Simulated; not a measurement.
C2H5FOS (`FCOCS`). Total charge 0; spin multiplicity 1.

Z-matrix (Å, degrees):
```
C
O 1 1.367
F 1 1.382 2 111.3
H 1 1.099 2 112.0 3 -119.0
H 1 1.091 2 107.4 3 117.9
C 2 1.414 1 113.7 3 70.5
S 6 1.788 2 111.0 1 169.1
H 6 1.097 2 110.2 1 52.1
H 6 1.091 2 110.6 1 -68.2
H 7 1.342 6 96.4 2 74.9
```

Problem. List the harmonic frequencies (cm⁻¹, unscaled) at PBE0-D4/def2-TZVP. (An estimate is asked.)

Solution. The program gave: 42, 137, 242, 300, 356, 585, 764, 838, 979, 1035, 1068, 1174, 1198, 1261, 1296, 1360, 1438, 1482, 1514, 2714, 3017, 3036, 3114, 3132.

Problem. Is this a minimum?

Solution. Yes, all 24 modes are real.

Problem. Give the ideal-gas thermochemistry at 298.15 K and 1 bar (rigid rotor, harmonic oscillator; point group C1, symmetry number 1).

Solution. Zero-point energy 191.9 kJ/mol; H(298) − E = 210.5 kJ/mol; entropy 334.1 J/(mol·K), of which translation 165.8, rotation 110.9, vibration 57.4; G(298) − E = 110.9 kJ/mol. Modes under 100 cm⁻¹ are hindered rotations or soft bends, so the harmonic entropy is rough.

Problem. And at 400, 500, 600, 800 and 1000 K?

Solution. 
| T (K) | H − E (kJ/mol) | S (J/mol/K) | G − E (kJ/mol) |
| --- | --- | --- | --- |
| 400 | 220.6 | 363.1 | 75.3 |
| 500 | 232.3 | 389.3 | 37.7 |
| 600 | 245.7 | 413.5 | -2.4 |
| 800 | 276.1 | 457.1 | -89.6 |
| 1000 | 310.1 | 495.0 | -184.9 |

Problem. Rotational constants (cm⁻¹)?

Solution. 0.5323, 0.05347, 0.05145.

Wall times of runs on this molecule (10 atoms): PBE0-D4/def2-TZVP relaxation, 17 s; PBE0-D4/def2-TZVP vibrational analysis, 97 s. They ran on 4 threads of Intel Xeon Platinum 8375C. The hosts were shared with other jobs. The program was a development build.
